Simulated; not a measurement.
System: C$_{2}$H$_{4}$N, charge 0, doublet. C2H4N (SMILES [CH]1CN1, doublet).
B3LYP-D3(BJ)/def2-TZVP minimum from the program:
```
C
H 1 1.0833
H 1 1.0868 2 114.94
C 1 1.4618 2 120.74 3 -154.50
H 4 1.0822 1 130.72 2 143.09
N 4 1.3905 5 126.76 1 -83.72
H 6 1.0168 4 117.12 5 15.52
```
Charge 0, spin multiplicity 2.

Atomisation energy term by term, kcal/mol (programs: the program). Open shells are spin-unrestricted; no spin-orbit coupling. Correlated methods leave the cores frozen. Rows without X2C or -DK are non-relativistic. CBS(X,Y): correlation extrapolated as X^-3, Hartree-Fock from the larger set. A bracket is a step between two methods taken in the basis named. 'core' is core correlation in cc-pwCVTZ, 'X2C' scalar relativity in cc-pVTZ-DK, both at CCSD(T). For partners of very few electrons the exact lower level stands in for a higher one.

| term | basis | kcal/mol |
|---|---|---|
| Hartree-Fock | cc-pVQZ | 419.42 |
| CCSD correlation | CBS(cc-pVTZ,cc-pVQZ) | 174.33 |
| (T) | CBS(cc-pVTZ,cc-pVQZ) | 11.82 |
| CCSDT(Q) - CCSD(T) | cc-pVDZ | 0.62 |
| core correlation | cc-pwCVTZ | 2.75 |
| scalar relativity | X2C, cc-pVTZ-DK | -0.59 |
| minus zero-point energy | B3LYP-D3(BJ)/def2-TZVP, harmonic | -35.17 |
| sum: D0 |  | 573.2 |
